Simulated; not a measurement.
**Nudged elastic band run: C₂H₂FN**

input.yaml

```yaml
crystal:
  periodic: [false, false, false]
  atoms:
    - { symbol: "N", position_ang: [-0.419808, 1.029525, -0.261415] }
    - { symbol: C, position_ang: [0.027517, -0.223761, -0.001813] }
    - { symbol: C, position_ang: [0.233846, -1.429517, 0.093039] }
    - { symbol: F, position_ang: [0.731025, -2.590636, 0.3915] }
    - { symbol: H, position_ang: [0.213356, 1.602208, -0.828352] }
    - { symbol: H, position_ang: [-0.743937, 1.54828, 0.56084] }
basis:
  gaussian: { orbitals: def2-SVP }
hamiltonian:
  xc: pbe
  dispersion: d4
neb:
  order_check: false
  images: 7
  f_tol: 0.05
  max_iterations: 60
  final_atoms:
    - { symbol: "N", position_ang: [-0.07302631, 1.15225836, -0.01797012] }
    - { symbol: C, position_ang: [0.11406271, -0.19228357, 0.05770665] }
    - { symbol: C, position_ang: [0.34561932, -1.38466547, 0.1727527] }
    - { symbol: F, position_ang: [0.5795747, -2.65405689, 0.28495857] }
    - { symbol: H, position_ang: [0.01509415, 1.53501455, -0.96485967] }
    - { symbol: H, position_ang: [-0.93932557, 1.47983202, 0.42121087] }
  initial_path:
    images:
      - { positions_ang: [[-0.419808, 1.029525, -0.261415], [0.027517, -0.223761, -0.001813], [0.233846, -1.429517, 0.093039], [0.731025, -2.590636, 0.3915], [0.213356, 1.602208, -0.828352], [-0.743937, 1.54828, 0.56084]] }
      - { positions_ang: [[-0.53706253, 1.0339326, -0.2536227], [-0.04441385, -0.21824958, -0.01035586], [0.24158269, -1.38576976, 0.09950948], [0.78659361, -2.55257222, 0.34094912], [0.27661092, 1.42887709, -0.71523991], [-0.68131183, 1.62988087, 0.49255887]] }
      - { positions_ang: [[-0.65431707, 1.03834019, -0.2458304], [-0.1163447, -0.21273816, -0.01889872], [0.24931938, -1.34202251, 0.10597996], [0.84216221, -2.51450843, 0.29039823], [0.33986583, 1.25554619, -0.60212782], [-0.61868666, 1.71148173, 0.42427775]] }
      - { positions_ang: [[-0.7715716, 1.04274779, -0.2380381], [-0.18827555, -0.20722675, -0.02744158], [0.25705608, -1.29827527, 0.11245043], [0.89773082, -2.47644465, 0.23984735], [0.40312075, 1.08221528, -0.48901572], [-0.55606149, 1.7930826, 0.35599662]] }
      - { positions_ang: [[-0.88882614, 1.04715538, -0.2302458], [-0.2602064, -0.20171533, -0.03598444], [0.26479277, -1.25452803, 0.11892091], [0.95329942, -2.43838086, 0.18929647], [0.46637567, 0.90888437, -0.37590363], [-0.49343631, 1.87468347, 0.28771549]] }
      - { positions_ang: [[-0.68487618, 1.07343113, -0.17717688], [-0.16663912, -0.19935739, -0.01256167], [0.28499941, -1.28706239, 0.13237886], [0.85986824, -2.49229987, 0.21321199], [0.35355529, 1.06541692, -0.52314264], [-0.60490863, 1.7759706, 0.32108934]] }
      - { positions_ang: [[-0.48092622, 1.09970687, -0.12410796], [-0.07307185, -0.19699945, 0.01086111], [0.30520605, -1.31959675, 0.14583681], [0.76643706, -2.54621888, 0.23712752], [0.24073491, 1.22194946, -0.67038165], [-0.71638094, 1.67725774, 0.35446318]] }
      - { positions_ang: [[-0.27697627, 1.12598262, -0.07103904], [0.02049543, -0.19464151, 0.03428388], [0.32541268, -1.35213111, 0.15929475], [0.67300588, -2.60013788, 0.26104304], [0.12791453, 1.378482, -0.81762066], [-0.82785326, 1.57854488, 0.38783703]] }
      - { positions_ang: [[-0.07302631, 1.15225836, -0.01797012], [0.11406271, -0.19228357, 0.05770665], [0.34561932, -1.38466547, 0.1727527], [0.5795747, -2.65405689, 0.28495857], [0.01509415, 1.53501455, -0.96485967], [-0.93932557, 1.47983202, 0.42121087]] }
```

Command:

```bash
$ dft run input.yaml --threads 1 --pin off --max-ram 2048MiB --backend cpu --events-out ev --progress --plain --runs-dir out
```

Output, in part (warnings, iteration lines, the closing report on the highest movable image, with atoms numbered from 0):

```
NEB end point (image 0): max|allowed force component| = 7.010e-3 eV/Å (the criterion of neb.relax_end_points is 1.000e-2)
NEB end point (image 8): max|allowed force component| = 2.291e-2 eV/Å (the criterion of neb.relax_end_points is 1.000e-2)
NEB iter   1: max|band force component| = 1.899e1 eV/Å  barrier→ = 3.2599 eV  barrier← = 3.2546 eV  Δτ_max = 0.1963 Å  (235 SCF iters)
NEB iter   2: max|band force component| = 3.800e0 eV/Å  barrier→ = 2.0404 eV  barrier← = 2.0350 eV  Δτ_max = 0.1787 Å  (227 SCF iters)
NEB iter   3: max|band force component| = 2.863e0 eV/Å  barrier→ = 1.0862 eV  barrier← = 1.0808 eV  Δτ_max = 0.0865 Å  (212 SCF iters)
NEB iter   4: max|band force component| = 2.138e0 eV/Å  barrier→ = 0.7189 eV  barrier← = 0.7136 eV  Δτ_max = 0.1712 Å  (200 SCF iters)
NEB iter   5: max|band force component| = 2.988e0 eV/Å  barrier→ = 0.3375 eV  barrier← = 0.3321 eV  Δτ_max = 0.0879 Å  (217 SCF iters)
NEB iter   6: max|band force component| = 9.069e-1 eV/Å  barrier→ = 0.1499 eV  barrier← = 0.1445 eV  Δτ_max = 0.1705 Å  (203 SCF iters)
NEB iter   7: max|band force component| = 9.515e-1 eV/Å  barrier→ = 0.1771 eV  barrier← = 0.1717 eV  Δτ_max = 0.0884 Å  (225 SCF iters)
NEB iter   8: max|band force component| = 3.256e-1 eV/Å  barrier→ = 0.0584 eV  barrier← = 0.0530 eV  CI = image 6  Δτ_max = 0.0825 Å  (215 SCF iters)
NEB iter   9: max|band force component| = 2.477e-1 eV/Å  barrier→ = 0.0556 eV  barrier← = 0.0502 eV  CI = image 6  Δτ_max = 0.1715 Å  (209 SCF iters)
NEB iter  10: max|band force component| = 6.840e-1 eV/Å  barrier→ = 0.0801 eV  barrier← = 0.0747 eV  CI = image 4  Δτ_max = 0.0862 Å  (217 SCF iters)
NEB iter  11: max|band force component| = 1.196e0 eV/Å  barrier→ = 0.0431 eV  barrier← = 0.0378 eV  CI = image 7  Δτ_max = 0.0443 Å  (219 SCF iters)
NEB iter  12: max|band force component| = 3.107e-1 eV/Å  barrier→ = 0.0511 eV  barrier← = 0.0458 eV  CI = image 6  Δτ_max = 0.0875 Å  (201 SCF iters)
NEB iter  13: max|band force component| = 8.795e-1 eV/Å  barrier→ = 0.0544 eV  barrier← = 0.0490 eV  CI = image 6  Δτ_max = 0.0461 Å  (210 SCF iters)
NEB iter  14: max|band force component| = 5.113e-1 eV/Å  barrier→ = 0.0548 eV  barrier← = 0.0494 eV  CI = image 6  Δτ_max = 0.0435 Å  (203 SCF iters)
NEB iter  15: max|band force component| = 2.827e-1 eV/Å  barrier→ = 0.0547 eV  barrier← = 0.0493 eV  CI = image 6  Δτ_max = 0.0436 Å  (204 SCF iters)
NEB iter  16: max|band force component| = 1.525e-1 eV/Å  barrier→ = 0.0540 eV  barrier← = 0.0487 eV  CI = image 6  Δτ_max = 0.0434 Å  (207 SCF iters)
NEB iter  17: max|band force component| = 2.407e-1 eV/Å  barrier→ = 0.0538 eV  barrier← = 0.0484 eV  CI = image 6  Δτ_max = 0.0219 Å  (202 SCF iters)
NEB iter  18: max|band force component| = 3.025e-1 eV/Å  barrier→ = 0.0530 eV  barrier← = 0.0477 eV  CI = image 6  Δτ_max = 0.0110 Å  (207 SCF iters)
NEB iter  19: max|band force component| = 9.256e-2 eV/Å  barrier→ = 0.0519 eV  barrier← = 0.0465 eV  CI = image 6  Δτ_max = 0.0218 Å  (206 SCF iters)
NEB iter  20: max|band force component| = 1.786e-1 eV/Å  barrier→ = 0.0507 eV  barrier← = 0.0453 eV  CI = image 6  Δτ_max = 0.0109 Å  (204 SCF iters)
NEB iter  21: max|band force component| = 1.561e-1 eV/Å  barrier→ = 0.0499 eV  barrier← = 0.0445 eV  CI = image 6  Δτ_max = 0.0110 Å  (208 SCF iters)
NEB iter  22: max|band force component| = 8.875e-2 eV/Å  barrier→ = 0.0493 eV  barrier← = 0.0439 eV  CI = image 6  Δτ_max = 0.0217 Å  (209 SCF iters)
NEB iter  23: max|band force component| = 1.104e-1 eV/Å  barrier→ = 0.0484 eV  barrier← = 0.0431 eV  CI = image 6  Δτ_max = 0.0109 Å  (206 SCF iters)
NEB iter  24: max|band force component| = 1.058e-1 eV/Å  barrier→ = 0.0475 eV  barrier← = 0.0422 eV  CI = image 6  Δτ_max = 0.0109 Å  (206 SCF iters)
NEB iter  25: max|band force component| = 1.321e-1 eV/Å  barrier→ = 0.0464 eV  barrier← = 0.0410 eV  CI = image 6  Δτ_max = 0.0055 Å  (207 SCF iters)
NEB iter  26: max|band force component| = 1.375e-1 eV/Å  barrier→ = 0.0451 eV  barrier← = 0.0398 eV  CI = image 6  Δτ_max = 0.0109 Å  (199 SCF iters)
NEB iter  27: max|band force component| = 1.449e-1 eV/Å  barrier→ = 0.0426 eV  barrier← = 0.0372 eV  CI = image 6  Δτ_max = 0.0203 Å  (199 SCF iters)
NEB iter  28: max|band force component| = 1.615e-1 eV/Å  barrier→ = 0.0390 eV  barrier← = 0.0336 eV  CI = image 6  Δτ_max = 0.0218 Å  (207 SCF iters)
NEB iter  29: max|band force component| = 1.763e-1 eV/Å  barrier→ = 0.0334 eV  barrier← = 0.0280 eV  CI = image 6  Δτ_max = 0.0220 Å  (206 SCF iters)
NEB iter  30: max|band force component| = 2.185e-1 eV/Å  barrier→ = 0.0347 eV  barrier← = 0.0293 eV  CI = image 6  Δτ_max = 0.0218 Å  (209 SCF iters)
NEB iter  31: max|band force component| = 2.350e-1 eV/Å  barrier→ = 0.0276 eV  barrier← = 0.0222 eV  CI = image 6  Δτ_max = 0.0221 Å  (205 SCF iters)
NEB iter  32: max|band force component| = 2.482e-1 eV/Å  barrier→ = 0.0271 eV  barrier← = 0.0218 eV  CI = image 4  Δτ_max = 0.0222 Å  (205 SCF iters)
NEB iter  33: max|band force component| = 1.735e-1 eV/Å  barrier→ = 0.0260 eV  barrier← = 0.0206 eV  CI = image 4  Δτ_max = 0.0110 Å  (203 SCF iters)
NEB iter  34: max|band force component| = 9.427e-2 eV/Å  barrier→ = 0.0270 eV  barrier← = 0.0216 eV  CI = image 4  Δτ_max = 0.0219 Å  (209 SCF iters)
NEB iter  35: max|band force component| = 1.146e-1 eV/Å  barrier→ = 0.0285 eV  barrier← = 0.0231 eV  CI = image 4  Δτ_max = 0.0110 Å  (205 SCF iters)
NEB iter  36: max|band force component| = 4.450e-2 eV/Å  barrier→ = 0.0287 eV  barrier← = 0.0234 eV  CI = image 4  Δτ_max = 0.0000 Å  (397 SCF iters)
Total energy: -6298.66461230 eV, -231.4716551137 hartree
Atom 0 at    -0.262302     1.051421    -0.162946 Å, force    -0.034486    -0.007193     0.004519 eV/Å
Atom 1 at     0.017837    -0.243496    -0.001278 Å, force     0.036953    -0.028655     0.009491 eV/Å
Atom 2 at     0.489780    -1.349985     0.295444 Å, force    -0.005385     0.022661     0.005069 eV/Å
Atom 3 at     0.535116    -2.652659     0.271447 Å, force    -0.009139    -0.013465    -0.004685 eV/Å
Atom 4 at     0.150807     1.589492    -0.922727 Å, force     0.011766     0.022921    -0.020169 eV/Å
Atom 5 at    -0.889239     1.541326     0.473859 Å, force     0.000292     0.003732     0.005776 eV/Å
Dipole moment:    -0.183406     0.572464    -0.115347 e Å
```

The forces met the threshold. A structure lower than the last end lies on the path between it and the top, so the climb from that side starts below the end, which may itself be a saddle point or a shallow side well. A vibrational analysis at the climbing image gives one clearly imaginary mode, 355i cm⁻¹: a first-order saddle point.

Final band:

```csv
image,path coordinate (Å),energy (kJ/mol)
0,0.00,0.0
1,0.15,0.5
2,0.31,0.2
3,0.46,1.4
4,0.61,2.8
5,0.73,2.1
6,0.84,0.6
7,0.96,0.0
8,1.08,0.5
```

Time of the run: 8 min on 1 thread of Arm Neoverse N1, on a shared host, peak memory 0.099 GiB.
